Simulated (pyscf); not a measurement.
HO–GeH₂–F (SMILES [OH][GeH2][F]) + H• (SMILES [H]) -> F–GeH₂• (SMILES [F][GeH2]) + H₂O (SMILES O), a substitution at O (doublet surface; Ge–O broken, H–O formed). Optimised with ωB97X-D3(BJ)/def2-SVP in PySCF. MP2 and CC: frozen core, UHF for open shells. ΔMP2 is the change of the MP2 total energy from the triple- to the quadruple-zeta basis. Energies in kJ/mol from the separated reactants.

Small-basis levels: PySCF, no dispersion term, spherical d functions. AM1 to PM7: differences of heats of formation from MOPAC. Open shells are spin-unrestricted. 

```json
[
 {"level": "HF/3-21G", "barrier": "156.1", "reaction energy": "+60.5"},
 {"level": "B3LYP/STO-3G", "barrier": "12.9", "reaction energy": "-48.8"},
 {"level": "B3LYP/3-21G", "barrier": "38.8", "reaction energy": "+43.0"},
 {"level": "B3LYP/LANL2DZ", "barrier": "?", "reaction energy": "-54.2"},
 {"level": "PBE/def2-SVP", "barrier": "37.2", "reaction energy": "-41.8"},
 {"level": "PM6", "barrier": "-57.6", "reaction energy": "-80.6"},
 {"level": "PM7", "barrier": "?", "reaction energy": "-90.6"},
 {"level": "CCSD(T)/def2-TZVPP + ΔMP2(QZVPP)", "barrier": "?", "reaction energy": "-51.3"}
]
```

**Question.** Fill in the missing entries.

**Answer.** 
- B3LYP/LANL2DZ, barrier: 30.3
- PM7, barrier: -106.9
- CCSD(T)/def2-TZVPP + ΔMP2(QZVPP), barrier: 87.8

Against the last row the barrier runs from -194.7 (PM7) to +68.3 kJ/mol (HF/3-21G). At B3LYP/3-21G, PM6, PM7 this geometry lies under one side, so the entry may be no barrier of that level: it is a single point on another level's saddle. CCSD(T)/def2-TZVPP + ΔMP2(QZVPP) has limits of its own. On the product side the descent ends in a complex (not fully relaxed), 22.8 kJ/mol under the separated species and 155.9 kJ/mol under the saddle at ωB97X-D3(BJ)/def2-TZVP. One saddle was located; it need not be the lowest between these sides. The angle at the attacked O is 148°. The CCSD(T) − MP2 part came from the unnamed code, without density fitting, on the same reference. The frozen core leaves the outer d or s,p core shells of the metals and heavy elements correlated in the MP2 and CC values, and def2-TZVPP describes them poorly, which can shift differences by a few kcal/mol. In the def2 sets elements up to Kr have no core potential.
